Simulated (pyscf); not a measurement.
HO–Hf–OH [singlet] → O=Hf=O + hydrogen (H₂), an elimination (singlet surface; H–O, H–O broken, H–H formed). PySCF, gas phase, ωB97X-D3(BJ)/def2-SVP geometries. Energies in kJ/mol from the reactant's lowest minimum found.

Small-basis levels: PySCF, no dispersion term, spherical d functions. 

Question: In single points B3LYP/6-31G*+LANL2DZ puts the saddle at 369.3 kJ/mol and the reaction energy at +172.1 kJ/mol. Should these be trusted to within a few kcal/mol? Compare with ωB97M-D3(BJ)/def2-TZVP.

Answer: ωB97M-D3(BJ)/def2-TZVP gives ΔE‡ = 452.6 kJ/mol and ΔE = +242.6 kJ/mol. B3LYP/6-31G*+LANL2DZ lies 83.3 kJ/mol under it in the barrier and 70.5 kJ/mol under it in the reaction energy, so on this step it does not hold to within 12.6 kJ/mol. ωB97M-D3(BJ)/def2-TZVP has limits of its own. The same reactants have a lower exit, to [O=Hf–OH]• + H• (no saddle counted: cutting one bond costs +304.2 kJ/mol at ωB97M-D3(BJ)/def2-TZVP, against +452.6 kJ/mol here). The other spin state of HO–Hf–OH [singlet] is not in these data. One saddle was located; it need not be the lowest between these sides. A restricted solution here is unstable towards spin polarisation, so biradical character is likely and single-reference numbers are less safe. In the def2 sets elements past Kr carry core potentials, without spin-orbit coupling.
